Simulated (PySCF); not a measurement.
**One shape, several levels: CH5Al (AlH2Me)**

We compute a comparison of 6 runs (PBE/STO-3G, PBE0/STO-3G, SVWN5/STO-3G, MP2/STO-3G, CCSDT/STO-3G, UCCSD(T)/STO-3G) of CH5Al (AlH2Me). 

The results are computed with PySCF 2.14.0.

## Step 1: The molecule

CH5Al: 7 atoms, total charge 0, spin state singlet. SMILES: `[H][Al]([H])[CH3]`. The C4–H6 distance was set to 2.415 Å, away from the relaxed value. At this shape the atoms don't form one bonded unit as the SMILES string has it.

Bond lengths: Al1–C4 1.985 Å, Al1–H2 1.551 Å, Al1–H3 1.551 Å, C4–H5 1.097 Å, C4–H7 1.098 Å. Angles: Al1–C4–H5 113.2°, Al1–C4–H7 112.2°, H2–Al1–C4 123.8°, H3–Al1–C4 123.7°, H5–C4–H7 105.9°, H2–Al1–H3 112.5°.

## Step 2: A single-point energy at PBE/STO-3G (run 1)

job.py reads:

```python
from pyscf import gto, dft

mol = gto.M(
    atom='''
Al     1.747171     0.800880    -0.496737
H      3.294541     0.905630    -0.454427
H      1.057851     2.190510    -0.526717
C      0.758131    -0.919640    -0.496647
H      0.636321    -1.348940    -1.498997
H     -1.469240    -0.690290     0.408830
H      1.264821    -1.688740     0.101303
''',
    verbose=3,
    basis='sto-3g',
    max_memory=1860,
    spin=0,
)

mf = dft.RKS(mol, xc='pbe')
mf.conv_tol = 1e-10
mf.grids.level = 5
mf.kernel()
if not mf.converged:
    mf = mf.newton().run(mf.mo_coeff, mf.mo_occ)

energy = mf.e_tot
print('E = %.10f Eh' % energy)
```

On the command line:

```console
$ OMP_NUM_THREADS=1 python job.py
```

The log of the run:

```text
converged SCF energy = -279.683517990152
E = -279.6835179902 Eh
```

It took 4.2 s on 1 thread of Intel Xeon Platinum 8488C (Sapphire Rapids), shared host; peak memory 0.2 GiB.

## Step 3: A single-point energy at PBE0/STO-3G (run 2)

input.py reads:

```python
from pyscf import gto, dft

system = gto.Mole()
system.atom = '''
Al       1.747171       0.800880      -0.496737
H        3.294541       0.905630      -0.454427
H        1.057851       2.190510      -0.526717
C        0.758131      -0.919640      -0.496647
H        0.636321      -1.348940      -1.498997
H       -1.469240      -0.690290       0.408830
H        1.264821      -1.688740       0.101303
'''
system.charge = 0
system.verbose = 4
system.max_memory = 1860
system.basis = 'sto-3g'
system.build()

mf = dft.RKS(system, xc='pbe0')
mf.grids.level = 5
mf.conv_tol = 1e-10
mf.kernel()
if not mf.converged:
    mf = mf.newton().run(mf.mo_coeff, mf.mo_occ)

e_tot = mf.e_tot
print('E(%s) = %.9f' % ('PBE0', e_tot))
```

On the command line:

```console
$ OMP_NUM_THREADS=1 python input.py
```

The log of the run:

```text
PySCF version 2.14.0

[... 78 lines left out ...]
converged SCF energy = -279.70945499581
E(PBE0) = -279.709454996
```

It took 3.9 s on 1 thread of Intel Xeon Platinum 8488C (Sapphire Rapids), shared host; peak memory 0.2 GiB.

Runs 3 to 5 aren't shown in full; the table further down has their settings and results.

## Step 4: A single-point energy at UCCSD(T)/STO-3G (run 6)

calc.py reads:

```python
from pyscf import gto, scf, cc

molecule = gto.M(
    atom='''
Al     3.301675     1.513444    -0.938697
H      6.225780     1.711393    -0.858743
H      1.999049     4.139464    -0.995351
C      1.432660    -1.737868    -0.938527
H      1.202472    -2.549127    -2.832694
H     -2.776461    -1.304459     0.772577
H      2.390165    -3.191256     0.191435
''',
    spin=0,
    max_memory=1860,
    basis='sto-3g',
    unit='bohr',
    charge=0,
    verbose=3,
)

mf = scf.UHF(molecule)
mf.conv_tol = 1e-10
mf.kernel()
if not mf.converged:
    mf = mf.newton().run(mf.mo_coeff, mf.mo_occ)
for _ in range(3):
    mo, _, stable, _ = mf.stability(return_status=True)
    if stable:
        break
    mf.kernel(mf.make_rdm1(mo, mf.mo_occ))

mycc = cc.CCSD(mf, frozen=6)
mycc.kernel()
e_t = mycc.ccsd_t()
etot = mycc.e_tot + e_t
print('E(%s) = %.9f' % ('CCSD(T)', etot))
```

On the command line:

```console
$ OMP_NUM_THREADS=1 python calc.py
```

The log of the run:

```text
converged SCF energy = -278.997580626656  <S^2> = 2.8297364e-11  2S+1 = 1
<class 'pyscf.scf.uhf.UHF'> wavefunction has an internal instability
converged SCF energy = -279.139242268441  <S^2> = 0.95903398  2S+1 = 2.1991216
<class 'pyscf.scf.uhf.UHF'> wavefunction is stable in the internal stability analysis
E(UCCSD) = -279.2436504197275  E_corr = -0.1044081512863996
UCCSD(T) correction = -0.00211324546841089
E(CCSD(T)) = -279.245763665
```

Run time: 1 s. Hardware: 1 thread of Intel Xeon Platinum 8488C (Sapphire Rapids), shared host; peak memory 0.12 GiB.

## Step 5: All runs side by side

| run | level | integration grid | frozen core orbitals | follow instability | energy (Eh) | dipole moment (D) of the reference | HOMO energy (eV) | LUMO energy (eV) | wall time |
| --- | --- | --- | --- | --- | --- | --- | --- | --- | --- |
| 1 | PBE/STO-3G | 5 | – | – | -279.683518 | 1.25 | -3.03 | -0.66 | 4.2 s |
| 2 | PBE0/STO-3G | 5 | – | – | -279.709455 | 1.28 | -3.84 | 0.27 | 3.9 s |
| 3 | SVWN5/STO-3G | 5 | – | – | -278.383619 | 1.05 | -2.86 | -0.44 | 2.7 s |
| 4 | MP2/STO-3G | – | 6 | – | -279.164056 | 1.88 | -5.27 | 4.07 | 0.68 s |
| 5 | CCSDT/STO-3G | – | 6 | – | -279.248508 | 1.88 | -5.27 | 4.07 | 1.3 s |
| 6 | UCCSD(T)/STO-3G | – | 6 | yes | -279.245764 | 0.38 | -8.46 | 8.11 | 1 s |

## Step 6: Outcome

| quantity | value |
| --- | --- |
| run 6: total energy | -279.24576 Eh |
| run 6: dipole moment (Hartree–Fock density) | 0.38 D |
| run 6: HOMO energy (Hartree–Fock orbitals) | -8.46 eV |
| run 6: LUMO energy (Hartree–Fock orbitals) | 8.11 eV |
| run 6: HOMO–LUMO gap (Hartree–Fock orbitals) | 16.58 eV |
| run 6: correlation energy (6 core orbitals frozen) | -106.5 mEh |
| run 6: (T) correction | -2.11 mEh |
| run 6: ⟨S²⟩ of the reference determinant | 0.959 |
| run 6: T1 diagnostic | 0.042 |

Among the runs that give it from their own density at one geometry, the dipole moment runs from 1.05 D (SVWN5/STO-3G) to 1.28 D (PBE0/STO-3G). Totals of different functionals can't be ranked against each other. In runs 5, 6 the T1 diagnostic is large, so a single reference may not serve. In runs 1, 2, 3, 4, 5, 6 the basis is minimal, so dipoles, gaps and forces are rough. Spin contamination of the reference: run 6 ⟨S²⟩ = 0.96. All runs together took 14 s, the longest 4.2 s.
